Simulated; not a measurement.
Job for the program: U-CCSD(T)/6-31G on NH3 (SMILES N), a point of a bond scan (R = 2.331 Å).

Input:
```yaml
crystal:
  periodic: [false, false, false]
  atoms:
    - {symbol: N, position_ang: [0.00036149, -0.00090697, 0.11164536]}
    - {symbol: H, position_ang: [-1.34728066, -1.69479220, -0.75376499]}
    - {symbol: H, position_ang: [-0.80295436, 2.02108697, -0.72534072]}
    - {symbol: H, position_ang: [2.14300517, -0.30815530, -0.75380142]}
basis:
  gaussian:
    orbitals: 6-31G
correlation: {method: ccsd_t, electrons: outside_noble_gas}
scf: {omitted_lower_state_checks: [cluster_reference]}
magnetization: {spin_polarized: true, initial_magnetization: 0}
```

The log:

```
WARN dft: RAYON_NUM_THREADS=1 ignored (pool sized by the plan → 1); use --threads N
Functional definition: HF
these checks for a lower state are left out or cut short: cluster_reference
integrals: 0.00 GiB planned
228 factors; integrals over basis functions are off by at most 2.3e-4 eV
mean field: 0.04 GiB planned
mean field evaluation 1: about -1507.0396 eV, gradient 1.8e1 eV
mean field evaluation 2: about -1507.0366 eV, gradient 1.8e1 eV
mean field evaluation 4: about -1509.1787 eV, gradient 1.8e0 eV
mean field evaluation 8: about -1509.1595 eV, gradient 3.3e-1 eV
mean field evaluation 16: about -1517.4501 eV, gradient 6.4e0 eV
mean field evaluation 32: about -1520.5604 eV, gradient 5.1e-6 eV
mean field evaluation 64: about -1510.5491 eV, gradient 8.0e0 eV
mean field evaluation 96: about -1520.5701 eV, gradient 1.6e-1 eV
mean field -1520.56041690 eV, -55.8795646484 hartree, gradient 5.1e-6 eV, S^2 2.870139; 4 other end points of the search recorded, 0 dependent functions left out
1 core orbitals not correlated
reference -1520.56041690 eV, -55.8795646484 hartree; 4, 4 occupied and 10, 10 virtual orbitals, 228 factors
second order -0.79660127 eV of doubles, -0.00000000 eV of singles
coupled cluster: 0.04 GiB planned
cycle   1  -0.94905405 eV  change   -1.5e-1 eV  update   3.1e-2
cycle   2  -1.02664275 eV  change   -7.8e-2 eV  update   1.7e-2
cycle   3  -1.04265640 eV  change   -1.6e-2 eV  update   1.0e-2
cycle   4  -1.04900928 eV  change   -6.4e-3 eV  update   7.9e-3
cycle   5  -1.06758761 eV  change   -1.9e-2 eV  update   6.9e-3
cycle   6  -1.08056448 eV  change   -1.3e-2 eV  update   5.3e-3
cycle   7  -1.08690916 eV  change   -6.3e-3 eV  update   4.5e-3
cycle   8  -1.09451190 eV  change   -7.6e-3 eV  update   4.2e-3
cycle   9  -1.11109649 eV  change   -1.7e-2 eV  update   3.7e-3
cycle  10  -1.13026742 eV  change   -1.9e-2 eV  update   2.3e-3
cycle  11  -1.13515779 eV  change   -4.9e-3 eV  update   8.2e-4
cycle  12  -1.13581092 eV  change   -6.5e-4 eV  update   3.2e-4
cycle  13  -1.13603594 eV  change   -2.3e-4 eV  update   2.0e-4
cycle  14  -1.13619585 eV  change   -1.6e-4 eV  update   1.5e-4
cycle  15  -1.13619300 eV  change    2.9e-6 eV  update   9.7e-5
cycle  16  -1.13611091 eV  change    8.2e-5 eV  update   3.5e-5
cycle  17  -1.13609040 eV  change    2.1e-5 eV  update   1.3e-5
cycle  18  -1.13609311 eV  change   -2.7e-6 eV  update   7.5e-6
cycle  19  -1.13609677 eV  change   -3.7e-6 eV  update   5.6e-6
cycle  20  -1.13609488 eV  change    1.9e-6 eV  update   4.1e-6
cycle  21  -1.13609471 eV  change    1.7e-7 eV  update   2.7e-6
cycle  22  -1.13609687 eV  change   -2.2e-6 eV  update   2.4e-6
cycle  23  -1.13610049 eV  change   -3.6e-6 eV  update   2.2e-6
cycle  24  -1.13610685 eV  change   -6.4e-6 eV  update   1.9e-6
cycle  25  -1.13611591 eV  change   -9.1e-6 eV  update   1.5e-6
cycle  26  -1.13611852 eV  change   -2.6e-6 eV  update   1.0e-6
coupled cluster: 0.04 GiB planned
perturbative correction -0.03971224 eV, -0.0014593980 hartree
WARN: the results are in doubt because among natural orbitals full CI differs from the method by -0.092 eV
Total energy: -1521.73624767 eV, -55.9227756319 hartree
In doubt: among natural orbitals full CI differs from the method by -0.092 eV
Checks for a lower state left out: cluster_reference
```

The calculation finished and met its thresholds. Its determinant has ⟨S²⟩ = 2.87, a mixture of spin states.

Warnings raised: large difference.

Cost: very roughly 0.9 core-seconds.
